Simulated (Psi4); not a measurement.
**CH4FSi (SMILES C[SiH]F): UHF/3-21G**

Aim: the vertical electron affinity of CH4FSi at UHF/3-21G, from 2 runs. 

The calculation is run with Psi4 1.11.

2 further runs of the same task are left out: 2 set aside as unsound or not needed. Runs told in other sessions of the task aren't counted.

### Step 1. The system as given

CH4FSi has 7 atoms, charge 0, and is taken as a doublet. SMILES: `C[SiH]F`. Geometry: relaxed at PBE0-D4/def2-TZVP.

Bond lengths: C1–Si2 1.864 Å, Si2–F3 1.609 Å, C1–H4 1.091 Å, C1–H5 1.093 Å, C1–H6 1.094 Å, Si2–H7 1.494 Å. Angles: C1–Si2–F3 108.7°, C1–Si2–H7 111.7°, F3–Si2–H7 106.7°, Si2–C1–H4 111.5°, Si2–C1–H5 109.9°, Si2–C1–H6 110.0°, H4–C1–H5 108.4°, H4–C1–H6 108.5°, H5–C1–H6 108.5°.

### Step 2. Energy and forces at UHF/3-21G

The input, calc.in:

```
memory 2200 mb

molecule mol {
  0 2
  C     -0.653500     0.389500    -0.298000
  Si     0.917400    -0.594100    -0.104100
  F      0.640700    -1.812800     0.909600
  H     -1.444900    -0.207800    -0.754100
  H     -0.470200     1.260900    -0.931700
  H     -1.000700     0.738300     0.679600
  H      2.011300     0.226000     0.498700
  units angstrom
  symmetry c1
}

set {
  basis 3-21G
  reference uhf
  puream true
  e_convergence 1e-09
  d_convergence 1e-08
  scf_type pk
  maxiter 100
}

energy_value, wavefunction = gradient("scf", return_wfn=True)
oeprop(wavefunction, "MULLIKEN_CHARGES", "QUADRUPOLE", "DIPOLE", title="SCF")
```

Run with:

```bash
psi4 calc.in calc.out -n 1
```

calc.out:

```text
[...]
  Running in c1 symmetry.
[...]
  Nuclear repulsion =  106.882451970993884
[...]
  Multiplicity = 2
[...]
  Nalpha       = 17
  Nbeta        = 16
[...]
    Number of basis functions: 39
[...]
   @UHF iter   1:  -426.24346309589987   -8.08947e-01   8.99216e-03 ADIIS/DIIS
[...]
   @UHF iter  13:  -426.30291772098633   -1.13687e-12   5.82579e-09 DIIS
[...]
   @S^2 Observed:                7.514039859E-01
[...]
    Orbital Energies [Eh]
    ---------------------
    Alpha Occupied:
       1A    -68.346022     2A    -26.116448     3A    -11.166356
       4A     -6.150465     5A     -4.251829     6A     -4.243257
       7A     -4.242873     8A     -1.547185     9A     -0.969454
      10A     -0.730966    11A     -0.636050    12A     -0.626340
      13A     -0.593609    14A     -0.573797    15A     -0.555873
      16A     -0.466595    17A     -0.328090
    Alpha Virtual:
      18A      0.168869    19A      0.212384    20A      0.266792
      21A      0.311369    22A      0.317077    23A      0.336126
      24A      0.455164    25A      0.477787    26A      0.563963
[...]
  @UHF Final Energy:  -426.30291772098633
   => Energetics <=
    Nuclear Repulsion Energy =            106.8824519709938841
    One-Electron Energy =                -803.7977927012461805
    Two-Electron Energy =                 270.6124230092659673
    Total Energy =                       -426.3029177209863292
  UHF NO Occupations:
  HONO-2 :   15  A 1.9998302
  HONO-1 :   16  A 1.9996039
  HONO-0 :   17  A 1.0000000
  LUNO+0 :   18  A 0.0003961
  LUNO+1 :   19  A 0.0001698
[...]
  -Total Gradient:
     Atom            X                  Y                   Z
    ------   -----------------  -----------------  -----------------
       1        0.012633745245    -0.011317083666     0.003101317050
       2       -0.017908662055    -0.010597578097     0.008648836152
       3        0.003640118339     0.022729442003    -0.015044397323
       4       -0.002696634317    -0.004053165851    -0.002593628547
       5        0.002520048564     0.003546252489    -0.003226646031
       6        0.000470859996     0.000815387604     0.005903356571
       7        0.001340524227    -0.001123254480     0.003211162127
[...]
 Multipole Moments:
 ------------------------------------------------------------------------------------
     Multipole            Electronic (a.u.)      Nuclear  (a.u.)        Total (a.u.)
 ------------------------------------------------------------------------------------
 L = 1.  Multiply by 2.5417464519 to convert [e a0] to [Debye]
 Dipole X            :          2.6346701           -2.7379416           -0.1032715
 Dipole Y            :         -4.9814474            5.5794419            0.5979945
 Dipole Z            :          1.1868910           -1.7976210           -0.6107299
 Magnitude           :                                                    0.8609608
 L = 2.  Multiply by 1.3450342976 to convert [e a0^2] to [Debye ang]
 Quadrupole XX       :        -89.6545951           70.3530313          -19.3015638
 Quadrupole XY       :         42.0767540          -42.3060112           -0.2292571
[...]
  Mulliken Charges: (a.u.)
   Center  Symbol    Alpha    Beta     Spin     Total
       1     C     3.56289  3.55372  0.00917 -1.11661
       2    SI     6.85976  5.96791  0.89185  1.17232
       3     F     4.78231  4.74534  0.03697 -0.52765
       4     H     0.37853  0.38164 -0.00311  0.23983
       5     H     0.38226  0.38683 -0.00457  0.23091
       6     H     0.39223  0.36572  0.02651  0.24205
       7     H     0.64202  0.59884  0.04318 -0.24086
   Total alpha = 17.00000, Total beta = 16.00000, Total charge =  0.00000
    Psi4 run time: 0:00:01.08
```

Wall time 2.4 s (1 thread of Intel Xeon Platinum 8488C (Sapphire Rapids), shared host); peak memory 0.18 GiB.

### Step 3. The singlet anion, same level

The input, calc.py:

```python
import psi4

psi4.set_memory(2200000000)
psi4.set_num_threads(1)
psi4.set_output_file('run.log', False)

molecule = psi4.geometry("""
-1 1
C
Si 1 1.863543
F 2 1.609155 1 108.68326
H 1 1.091379 2 111.46191 3 -63.51859
H 1 1.092938 4 108.40057 2 121.03424
H 1 1.094491 4 108.52153 5 117.63136
H 2 1.494172 3 106.70406 1 120.57271
units angstrom
symmetry c1
""")

psi4.set_options({
    'basis': '3-21G',
    'puream': True,
    'e_convergence': 1e-09,
    'd_convergence': 1e-08,
    'scf_type': 'pk',
})

e, wfn = psi4.gradient('hf', molecule=molecule, return_wfn=True)
print('gradient / Eh bohr^-1')
print(e.np.round(6))
print(f'energy = {wfn.energy():.10f} Eh')
```

Run with:

```bash
python calc.py
```

run.log:

```text
[...]
  Running in c1 symmetry.
[...]
  Nuclear repulsion =  106.882457199931366
[...]
  Multiplicity = 1
[...]
  Nalpha       = 17
  Nbeta        = 17
[...]
    Number of basis functions: 39
[...]
   @RHF iter   1:  -426.18849305694317   -7.53977e-01   1.03629e-02 ADIIS/DIIS
[...]
   @RHF iter  11:  -426.27347532559355   -1.47793e-12   4.35443e-09 DIIS
[...]
    Orbital Energies [Eh]
    ---------------------
    Doubly Occupied:
       1A    -68.039648     2A    -25.864287     3A    -10.953039
       4A     -5.842792     5A     -3.938558     6A     -3.938181
       7A     -3.935675     8A     -1.300720     9A     -0.754455
      10A     -0.475537    11A     -0.392287    12A     -0.387807
      13A     -0.364519    14A     -0.362221    15A     -0.326758
      16A     -0.227335    17A      0.005068
[...]
  @RHF Final Energy:  -426.27347532559355
   => Energetics <=
    Nuclear Repulsion Energy =            106.8824571999313662
    One-Electron Energy =                -812.1143615338097561
    Two-Electron Energy =                 278.9584290082848952
    Total Energy =                       -426.2734753255935516
[...]
 Multipole Moments:
 ------------------------------------------------------------------------------------
     Multipole            Electronic (a.u.)      Nuclear  (a.u.)        Total (a.u.)
 ------------------------------------------------------------------------------------
 L = 1.  Multiply by 2.5417464519 to convert [e a0] to [Debye]
 Dipole X            :          0.5600556           -1.1161016           -0.5560461
 Dipole Y            :         -3.9947933            3.3195633           -0.6752300
 Dipole Z            :          4.4079254           -5.4399221           -1.0319967
 Magnitude           :                                                    1.3528267
[...]
  -Total Gradient:
     Atom            X                  Y                   Z
    ------   -----------------  -----------------  -----------------
       1        0.029888492614     0.013693538123     0.036072555454
       2       -0.079670120051    -0.083592646295    -0.047347044032
       3        0.018526864664     0.063406149913    -0.007833880296
       4        0.003421181177    -0.002210508773    -0.003616243152
       5       -0.000520600837     0.003642685676    -0.002944284493
       6       -0.002793472309    -0.000906943790     0.014683770008
       7        0.031147654741     0.005967725148     0.010985126513
[...]
```

The script printed:

```text
gradient / Eh bohr^-1
[[ 0.029888  0.013694  0.036073]
 [-0.07967  -0.083593 -0.047347]
 [ 0.018527  0.063406 -0.007834]
 [ 0.003421 -0.002211 -0.003616]
 [-0.000521  0.003643 -0.002944]
 [-0.002793 -0.000907  0.014684]
 [ 0.031148  0.005968  0.010985]]
energy = -426.2734753256 Eh
```

Run time: 2.5 s. Hardware: 1 thread of Intel Xeon Platinum 8488C (Sapphire Rapids), shared host; peak memory 0.18 GiB.

### Step 4. Results

Level: UHF/3-21G.

| quantity | value |
| --- | --- |
| doublet CH4FSi: total energy | -426.30292 Eh |
| doublet CH4FSi: dipole moment | 2.19 D |
| doublet CH4FSi: HOMO energy (highest over α and β) | -8.93 eV |
| doublet CH4FSi: LUMO energy (lowest over α and β) | 1.41 eV |
| doublet CH4FSi: ⟨S²⟩ | 0.751 |
| doublet CH4FSi: largest force on an atom | 1.414 eV/Å |
| singlet anion: total energy | -426.27348 Eh |
| singlet anion: HOMO energy | 0.14 eV |
| singlet anion: LUMO energy | 11.28 eV |
| singlet anion: HOMO–LUMO gap (to an unbound level, set by the basis) | 11.14 eV |
| singlet anion: largest force on an atom | 6.418 eV/Å |
| vertical electron affinity (to the singlet anion) | -0.801 eV |

**Reading.** The anion lies 0.80 eV (77.3 kJ/mol) above the neutral: the electron isn't bound at this level, and such a value depends on the basis. Without diffuse functions anions come out too high. Hartree–Fock misses the correlation that binds many anions. The largest force (doublet CH4FSi) is 1.41 eV/Å: the shape isn't a stationary point for this species at this level. Mulliken charges (doublet CH4FSi) run from -1.12 on C1 to +1.17 on Si2; they depend strongly on the basis. The HOMO (singlet anion) lies at positive energy, 0.14 eV: the electron is unbound at this level or held by a compact basis; values depend on the basis.
